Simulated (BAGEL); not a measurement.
# One shape, several levels: C5H8 (trans-1,3-Pentadiene)

We compute a comparison of 4 runs (B3LYP/6-31G*, B3LYP/def2-SVP, PBE0/def2-SVP, RI-MP2/def2-SVP) of C5H8 (trans-1,3-Pentadiene). 

Program for the calculation: BAGEL 1.2.2.

1 further run of the same task is left out (it didn't finish). Runs told in other sessions of the task aren't counted.

### Step 1. Starting point

C5H8: 13 atoms, total charge 0, spin state singlet. SMILES: `C=C/C=C/C`. The shape is that of a PBE0-D4/def2-TZVP optimisation. This is one conformer, not always the lowest.

Bond lengths: C1–C2 1.333 Å, C2–C3 1.447 Å, C3–C4 1.335 Å, C4–C5 1.487 Å, C1–H6 1.085 Å, C1–H7 1.083 Å, C2–H8 1.088 Å, C3–H9 1.089 Å, C4–H10 1.089 Å, C5–H11 1.095 Å, C5–H12 1.092 Å, C5–H13 1.095 Å. Some angles: C1–C2–C3 124.5°, C2–C3–C4 124.0°, C3–C4–C5 125.1°, C1–C2–H8 119.3°, C3–C2–H8 116.3°, C2–C1–H6 121.3°, C2–C1–H7 121.6°, C2–C3–H9 116.7°, C4–C3–H9 119.2°, C3–C4–H10 118.2°.

### Step 2. A single-point energy at B3LYP/6-31G(d) (density fitting with cc-pvqz-jkfit, spherical functions) (run 1)

input.json

```json
{ "bagel" : [

{
  "title" : "molecule",
  "basis" : "6-31gs.json",
  "df_basis" : "cc-pvqz-jkfit",
  "angstrom" : true,
  "geometry" : [
    { "atom" : "C", "xyz" : [   -0.758060,    2.043110,   -1.521230 ] },
    { "atom" : "C", "xyz" : [   -0.501900,    1.414260,   -0.374400 ] },
    { "atom" : "C", "xyz" : [   -0.026830,    0.051100,   -0.276790 ] },
    { "atom" : "C", "xyz" : [    0.226930,   -0.570240,    0.876690 ] },
    { "atom" : "C", "xyz" : [    0.714830,   -1.968530,    1.005770 ] },
    { "atom" : "H", "xyz" : [   -0.618950,    1.549280,   -2.477690 ] },
    { "atom" : "H", "xyz" : [   -1.112770,    3.066110,   -1.541210 ] },
    { "atom" : "H", "xyz" : [   -0.652540,    1.940440,    0.566300 ] },
    { "atom" : "H", "xyz" : [    0.126350,   -0.482780,   -1.213720 ] },
    { "atom" : "H", "xyz" : [    0.068030,   -0.021000,    1.803780 ] },
    { "atom" : "H", "xyz" : [    0.016570,   -2.577800,    1.589290 ] },
    { "atom" : "H", "xyz" : [    0.844810,   -2.439060,    0.029420 ] },
    { "atom" : "H", "xyz" : [    1.673530,   -2.004880,    1.533810 ] }
  ]
},
{ "title" : "ks", "xc_func" : "b3lyp" },
{ "title" : "print", "file" : "orbitals.molden", "orbitals" : true }

]}
```

The basis set 6-31G* is read from a file made from the Basis Set Exchange's data (not shown).

Run with:

```
$ BAGEL_NUM_THREADS=1 BAGEL input.json > input.out
```

Output:

```text
* using 1 threads per process

  ===============================================================
  ===============================================================

  *** Geometry ***

  { "atom" : "C", "xyz" : [     -1.432526,      3.860918,     -2.874708 ] },
  { "atom" : "C", "xyz" : [     -0.948454,      2.672564,     -0.707513 ] },
  { "atom" : "C", "xyz" : [     -0.050701,      0.096565,     -0.523057 ] },
  { "atom" : "C", "xyz" : [      0.428836,     -1.077597,      1.656704 ] },
  { "atom" : "C", "xyz" : [      1.350833,     -3.719983,      1.900630 ] },
  { "atom" : "H", "xyz" : [     -1.169646,      2.927715,     -4.682156 ] },
  { "atom" : "H", "xyz" : [     -2.102831,      5.794108,     -2.912465 ] },
  { "atom" : "H", "xyz" : [     -1.233122,      3.666900,      1.070152 ] },
  { "atom" : "H", "xyz" : [      0.238767,     -0.912322,     -2.293598 ] },
  { "atom" : "H", "xyz" : [      0.128558,     -0.039684,      3.408650 ] },
  { "atom" : "H", "xyz" : [      0.031313,     -4.871336,      3.003323 ] },
  { "atom" : "H", "xyz" : [      1.596460,     -4.609155,      0.055596 ] },
  { "atom" : "H", "xyz" : [      3.162513,     -3.788674,      2.898481 ] },

  Number of auxiliary basis functions:      938

  Since a DF basis is specified, we compute 2- and 3-index integrals:
    o Being stored without compression. Storage requirement is 0.055 GB

  Number of basis functions:       86
  Number of electrons      :       38

    * METHOD: MOLECULE                             1.12

  *** Kohn-Sham DFT ***

    * Removing 25023 points whose weight is below 1.00e-10
    * Grid points: 168755

  === Nuclear Repulsion ===
   154.1187462839

       - DIIS with orbital gradients will be used.

  === KS iteration (b3lyp / 6-31gs.json) ===
      0       -150.05086358          0.14370192           0.60
      1       -148.62965308          0.14585919           0.60
      2       -142.14628880          0.18618940           0.61
      3       -181.90490761          0.11029108           0.61
      4       -183.84177709          0.10756966           0.61
      5       -189.91013904          0.08585251           0.61
      6       -193.58007150          0.05837476           0.62
      7       -189.79397648          0.08396159           0.64
      8       -195.20596995          0.01243800           0.62
      9       -195.28544366          0.00647840           0.62
     10       -195.30489800          0.00236325           0.62
     11       -195.30769971          0.00054042           0.63
     12       -195.30786201          0.00014847           0.62
     13       -195.30786906          0.00009645           0.61
     14       -195.30787345          0.00001531           0.61
     15       -195.30787352          0.00000937           0.61
     16       -195.30787356          0.00000284           0.62
     17       -195.30787357          0.00000050           0.62
     18       -195.30787357          0.00000013           0.61
     19       -195.30787357          0.00000007           0.62
     20       -195.30787357          0.00000001           0.62
     21       -195.30787357          0.00000001           0.63
    * SCF iteration converged.

    * Permanent dipole moment:
           (   -0.063181,     0.168459,    -0.147246) a.u.

    * METHOD: KS                                  14.77

    * METHOD: PRINT                                0.02

  ===============================================================
```

Wall time 16 s (1 thread of Arm Neoverse V1, shared host); peak memory 0.66 GiB.

### Step 3. The energy at B3LYP/def2-SVP (density fitting with cc-pvqz-jkfit) (run 2)

dft.json

```json
{ "bagel" : [

{
  "title" : "molecule",
  "basis" : "svp",
  "df_basis" : "cc-pvqz-jkfit",
  "angstrom" : "true",
  "geometry" : [
    { "atom" : "C", "xyz" : [      -0.758060,       2.043110,      -1.521230 ] },
    { "atom" : "C", "xyz" : [      -0.501900,       1.414260,      -0.374400 ] },
    { "atom" : "C", "xyz" : [      -0.026830,       0.051100,      -0.276790 ] },
    { "atom" : "C", "xyz" : [       0.226930,      -0.570240,       0.876690 ] },
    { "atom" : "C", "xyz" : [       0.714830,      -1.968530,       1.005770 ] },
    { "atom" : "H", "xyz" : [      -0.618950,       1.549280,      -2.477690 ] },
    { "atom" : "H", "xyz" : [      -1.112770,       3.066110,      -1.541210 ] },
    { "atom" : "H", "xyz" : [      -0.652540,       1.940440,       0.566300 ] },
    { "atom" : "H", "xyz" : [       0.126350,      -0.482780,      -1.213720 ] },
    { "atom" : "H", "xyz" : [       0.068030,      -0.021000,       1.803780 ] },
    { "atom" : "H", "xyz" : [       0.016570,      -2.577800,       1.589290 ] },
    { "atom" : "H", "xyz" : [       0.844810,      -2.439060,       0.029420 ] },
    { "atom" : "H", "xyz" : [       1.673530,      -2.004880,       1.533810 ] }
  ]
},

{ "title" : "ks", "xc_func" : "b3lyp" },

{ "title" : "print", "file" : "orbitals.molden", "orbitals" : "true" }

]}
```

Run with:

```
$ BAGEL_NUM_THREADS=1 BAGEL dft.json > dft.out
```

Output:

```text
* using 1 threads per process

  ===============================================================
  ===============================================================

  *** Geometry ***

  { "atom" : "C", "xyz" : [     -1.432526,      3.860918,     -2.874708 ] },
  { "atom" : "C", "xyz" : [     -0.948454,      2.672564,     -0.707513 ] },
  { "atom" : "C", "xyz" : [     -0.050701,      0.096565,     -0.523057 ] },
  { "atom" : "C", "xyz" : [      0.428836,     -1.077597,      1.656704 ] },
  { "atom" : "C", "xyz" : [      1.350833,     -3.719983,      1.900630 ] },
  { "atom" : "H", "xyz" : [     -1.169646,      2.927715,     -4.682156 ] },
  { "atom" : "H", "xyz" : [     -2.102831,      5.794108,     -2.912465 ] },
  { "atom" : "H", "xyz" : [     -1.233122,      3.666900,      1.070152 ] },
  { "atom" : "H", "xyz" : [      0.238767,     -0.912322,     -2.293598 ] },
  { "atom" : "H", "xyz" : [      0.128558,     -0.039684,      3.408650 ] },
  { "atom" : "H", "xyz" : [      0.031313,     -4.871336,      3.003323 ] },
  { "atom" : "H", "xyz" : [      1.596460,     -4.609155,      0.055596 ] },
  { "atom" : "H", "xyz" : [      3.162513,     -3.788674,      2.898481 ] },

  Number of auxiliary basis functions:      938

  Since a DF basis is specified, we compute 2- and 3-index integrals:
    o Being stored without compression. Storage requirement is 0.091 GB

  Number of basis functions:      110
  Number of electrons      :       38

    * METHOD: MOLECULE                             1.18

  *** Kohn-Sham DFT ***

    * Removing 25023 points whose weight is below 1.00e-10
    * Grid points: 168755

  === Nuclear Repulsion ===
   154.1187462839

       - DIIS with orbital gradients will be used.

  === KS iteration (b3lyp / svp) ===
      0       -149.85902493          0.11338360           0.77
      1       -147.75440282          0.12764133           0.75
      2       -142.55852182          0.15018292           0.75
      3       -185.84038318          0.08843200           0.76
      4       -181.52087571          0.08885637           0.80
      5       -186.07616189          0.08123691           0.78
      6       -194.80534250          0.02235762           0.75
      7       -194.95253300          0.01614061           0.76
      8       -195.14502312          0.00536549           0.78
      9       -195.16314660          0.00326031           0.78
     10       -195.17140982          0.00083267           0.79
     11       -195.17183160          0.00036087           0.77
     12       -195.17192296          0.00009410           0.75
     13       -195.17192882          0.00003730           0.75
     14       -195.17192937          0.00002414           0.76
     15       -195.17192977          0.00000817           0.77
     16       -195.17192981          0.00000151           0.76
     17       -195.17192981          0.00000103           0.81
     18       -195.17192981          0.00000051           0.82
     19       -195.17192981          0.00000012           0.80
     20       -195.17192981          0.00000005           0.77
     21       -195.17192981          0.00000001           0.76
     22       -195.17192981          0.00000001           0.77
    * SCF iteration converged.

    * Permanent dipole moment:
           (   -0.071721,     0.191929,    -0.160352) a.u.

    * METHOD: KS                                  19.10

    * METHOD: PRINT                                0.03

  ===============================================================
```

Run time: 21 s. Hardware: 1 thread of Arm Neoverse V1, shared host; peak memory 0.84 GiB.

### Step 4. The energy at PBE0/def2-SVP (density fitting with cc-pvqz-jkfit) (run 3)

job.json

```json
{ "bagel": [

{
  "title": "molecule",
  "basis": "svp",
  "df_basis": "cc-pvqz-jkfit",
  "angstrom": true,
  "geometry": [
    { "atom": "C", "xyz": [      -0.758060,       2.043110,      -1.521230 ] },
    { "atom": "C", "xyz": [      -0.501900,       1.414260,      -0.374400 ] },
    { "atom": "C", "xyz": [      -0.026830,       0.051100,      -0.276790 ] },
    { "atom": "C", "xyz": [       0.226930,      -0.570240,       0.876690 ] },
    { "atom": "C", "xyz": [       0.714830,      -1.968530,       1.005770 ] },
    { "atom": "H", "xyz": [      -0.618950,       1.549280,      -2.477690 ] },
    { "atom": "H", "xyz": [      -1.112770,       3.066110,      -1.541210 ] },
    { "atom": "H", "xyz": [      -0.652540,       1.940440,       0.566300 ] },
    { "atom": "H", "xyz": [       0.126350,      -0.482780,      -1.213720 ] },
    { "atom": "H", "xyz": [       0.068030,      -0.021000,       1.803780 ] },
    { "atom": "H", "xyz": [       0.016570,      -2.577800,       1.589290 ] },
    { "atom": "H", "xyz": [       0.844810,      -2.439060,       0.029420 ] },
    { "atom": "H", "xyz": [       1.673530,      -2.004880,       1.533810 ] }
  ]
},

{ "title": "ks", "xc_func": "pbe0" },

{ "title": "print", "file": "orbitals.molden", "orbitals": true }

]}
```

Run with:

```
$ BAGEL_NUM_THREADS=1 BAGEL job.json > job.out
```

Output:

```text
* using 1 threads per process

  ===============================================================
  ===============================================================

  *** Geometry ***

  { "atom" : "C", "xyz" : [     -1.432526,      3.860918,     -2.874708 ] },
  { "atom" : "C", "xyz" : [     -0.948454,      2.672564,     -0.707513 ] },
  { "atom" : "C", "xyz" : [     -0.050701,      0.096565,     -0.523057 ] },
  { "atom" : "C", "xyz" : [      0.428836,     -1.077597,      1.656704 ] },
  { "atom" : "C", "xyz" : [      1.350833,     -3.719983,      1.900630 ] },
  { "atom" : "H", "xyz" : [     -1.169646,      2.927715,     -4.682156 ] },
  { "atom" : "H", "xyz" : [     -2.102831,      5.794108,     -2.912465 ] },
  { "atom" : "H", "xyz" : [     -1.233122,      3.666900,      1.070152 ] },
  { "atom" : "H", "xyz" : [      0.238767,     -0.912322,     -2.293598 ] },
  { "atom" : "H", "xyz" : [      0.128558,     -0.039684,      3.408650 ] },
  { "atom" : "H", "xyz" : [      0.031313,     -4.871336,      3.003323 ] },
  { "atom" : "H", "xyz" : [      1.596460,     -4.609155,      0.055596 ] },
  { "atom" : "H", "xyz" : [      3.162513,     -3.788674,      2.898481 ] },

  Number of auxiliary basis functions:      938

  Since a DF basis is specified, we compute 2- and 3-index integrals:
    o Being stored without compression. Storage requirement is 0.091 GB

  Number of basis functions:      110
  Number of electrons      :       38

    * METHOD: MOLECULE                             1.19

  *** Kohn-Sham DFT ***

    * Removing 25023 points whose weight is below 1.00e-10
    * Grid points: 168755

  === Nuclear Repulsion ===
   154.1187462839

       - DIIS with orbital gradients will be used.

  === KS iteration (pbe0 / svp) ===
      0       -149.60169148          0.11298561           0.79
      1       -148.46592561          0.12588539           0.76
      2       -143.30855121          0.14891882           0.77
      3       -186.10722909          0.08571111           0.77
      4       -184.67577509          0.08207949           0.77
      5       -190.32610645          0.06443794           0.77
      6       -194.08571904          0.03384562           0.77
      7       -194.34139950          0.02644175           0.76
      8       -194.90859741          0.00419125           0.77
      9       -194.91862595          0.00266365           0.78
     10       -194.92325696          0.00078917           0.81
     11       -194.92370190          0.00016061           0.82
     12       -194.92371951          0.00003890           0.82
     13       -194.92372052          0.00000892           0.82
     14       -194.92372056          0.00000426           0.81
     15       -194.92372058          0.00000134           0.80
     16       -194.92372058          0.00000067           0.80
     17       -194.92372058          0.00000014           0.84
     18       -194.92372058          0.00000005           0.81
     19       -194.92372058          0.00000001           0.82
    * SCF iteration converged.

    * Permanent dipole moment:
           (   -0.073462,     0.197023,    -0.159773) a.u.

    * METHOD: KS                                  17.21

    * METHOD: PRINT                                0.03

  ===============================================================
```

Run time: 19 s. Hardware: 1 thread of Arm Neoverse V1, shared host; peak memory 0.84 GiB.

### Step 5. A single-point energy at RI-MP2/def2-SVP (density fitting with cc-pvqz-jkfit) (run 4)

mp2.json

```json
{ "bagel" : [

{
  "title" : "molecule",
  "basis" : "svp",
  "df_basis" : "cc-pvqz-jkfit",
  "angstrom" : true,
  "geometry" : [
    { "atom" : "C", "xyz" : [   -0.758060,    2.043110,   -1.521230 ] },
    { "atom" : "C", "xyz" : [   -0.501900,    1.414260,   -0.374400 ] },
    { "atom" : "C", "xyz" : [   -0.026830,    0.051100,   -0.276790 ] },
    { "atom" : "C", "xyz" : [    0.226930,   -0.570240,    0.876690 ] },
    { "atom" : "C", "xyz" : [    0.714830,   -1.968530,    1.005770 ] },
    { "atom" : "H", "xyz" : [   -0.618950,    1.549280,   -2.477690 ] },
    { "atom" : "H", "xyz" : [   -1.112770,    3.066110,   -1.541210 ] },
    { "atom" : "H", "xyz" : [   -0.652540,    1.940440,    0.566300 ] },
    { "atom" : "H", "xyz" : [    0.126350,   -0.482780,   -1.213720 ] },
    { "atom" : "H", "xyz" : [    0.068030,   -0.021000,    1.803780 ] },
    { "atom" : "H", "xyz" : [    0.016570,   -2.577800,    1.589290 ] },
    { "atom" : "H", "xyz" : [    0.844810,   -2.439060,    0.029420 ] },
    { "atom" : "H", "xyz" : [    1.673530,   -2.004880,    1.533810 ] }
  ]
},
{
  "title" : "hf"
},
{
  "title" : "mp2",
  "ncore" : 5
}

]}
```

Run with:

```
$ BAGEL_NUM_THREADS=1 BAGEL mp2.json > mp2.out
```

Output:

```text
* using 1 threads per process

  ===============================================================
  ===============================================================

  *** Geometry ***

  { "atom" : "C", "xyz" : [     -1.432526,      3.860918,     -2.874708 ] },
  { "atom" : "C", "xyz" : [     -0.948454,      2.672564,     -0.707513 ] },
  { "atom" : "C", "xyz" : [     -0.050701,      0.096565,     -0.523057 ] },
  { "atom" : "C", "xyz" : [      0.428836,     -1.077597,      1.656704 ] },
  { "atom" : "C", "xyz" : [      1.350833,     -3.719983,      1.900630 ] },
  { "atom" : "H", "xyz" : [     -1.169646,      2.927715,     -4.682156 ] },
  { "atom" : "H", "xyz" : [     -2.102831,      5.794108,     -2.912465 ] },
  { "atom" : "H", "xyz" : [     -1.233122,      3.666900,      1.070152 ] },
  { "atom" : "H", "xyz" : [      0.238767,     -0.912322,     -2.293598 ] },
  { "atom" : "H", "xyz" : [      0.128558,     -0.039684,      3.408650 ] },
  { "atom" : "H", "xyz" : [      0.031313,     -4.871336,      3.003323 ] },
  { "atom" : "H", "xyz" : [      1.596460,     -4.609155,      0.055596 ] },
  { "atom" : "H", "xyz" : [      3.162513,     -3.788674,      2.898481 ] },

  Number of auxiliary basis functions:      938

  Since a DF basis is specified, we compute 2- and 3-index integrals:
    o Being stored without compression. Storage requirement is 0.091 GB

  Number of basis functions:      110
  Number of electrons      :       38

    * METHOD: MOLECULE                             1.18

  *** RHF ***

  === Nuclear Repulsion ===
   154.1187462839

      * DIIS with orbital gradients will be used.

  === RHF iteration (svp) ===
      0       -193.65316934          0.01267844           0.23
      1       -193.80348127          0.00472323           0.22
      2       -193.81991485          0.00116916           0.21
      3       -193.82140100          0.00019761           0.22
      4       -193.82143711          0.00007942           0.22
      5       -193.82144424          0.00001672           0.23
      6       -193.82144486          0.00000596           0.22
      7       -193.82144495          0.00000342           0.22
      8       -193.82144497          0.00000093           0.21
      9       -193.82144497          0.00000039           0.21
     10       -193.82144497          0.00000011           0.22
     11       -193.82144497          0.00000005           0.22
     12       -193.82144497          0.00000001           0.22
     13       -193.82144497          0.00000001           0.21
    * SCF iteration converged.

    * Permanent dipole moment:
           (   -0.063911,     0.170227,    -0.150535) a.u.

    * METHOD: HF                                   3.52

  *** RHF ***

  === Nuclear Repulsion ===
   154.1187462839

      * DIIS with orbital gradients will be used.

  === RHF iteration (svp) ===
      0       -193.82144497          0.00000000           0.22
    * SCF iteration converged.

    * Permanent dipole moment:
           (   -0.063911,     0.170227,    -0.150536) a.u.

  === DF-MP2 calculation ===

    * freezing 5 orbitals
    * 3-index integral transformation done
    * assembly done

      MP2 correlation energy:   -0.6763971258      0.20

      MP2 total energy:       -194.4978420959

    * METHOD: MP2                                  0.66

  ===============================================================
```

It took 5.7 s on 1 thread of Arm Neoverse V1, shared host; peak memory 0.26 GiB.

### Step 6. Overview of the runs

```
run                                                                   level  frozen core orbitals  energy (Eh)  dipole moment (D)  HOMO energy (eV)  LUMO energy (eV)  wall time
  1  B3LYP/6-31G* (density fitting with cc-pvqz-jkfit, spherical functions)                     –  -195.307874               0.59             -5.93             -0.35       16 s
  2                     B3LYP/def2-SVP (density fitting with cc-pvqz-jkfit)                     –  -195.171930               0.66             -6.16             -0.63       21 s
  3                      PBE0/def2-SVP (density fitting with cc-pvqz-jkfit)                     –  -194.923721               0.67             -6.41             -0.48       19 s
  4                    RI-MP2/def2-SVP (density fitting with cc-pvqz-jkfit)                     5  -194.497842                  –                 –                 –      5.7 s
```

### Step 7. Outcome

```
                                          quantity          value
                               run 4: total energy  -194.49784 Eh
run 4: correlation energy (5 core orbitals frozen)     -676.4 mEh
```

Over runs 1, 2, 3 the dipole moment (its size) runs from 0.59 D (B3LYP/6-31G*) to 0.67 D (PBE0/def2-SVP). The two ends differ in method and basis. Over runs 1, 2, 3 the HOMO–LUMO gap runs from 5.53 eV (B3LYP/def2-SVP) to 5.93 eV (PBE0/def2-SVP). Totals of different functionals can't be ranked against each other. All runs together took 61 s, the longest 21 s.
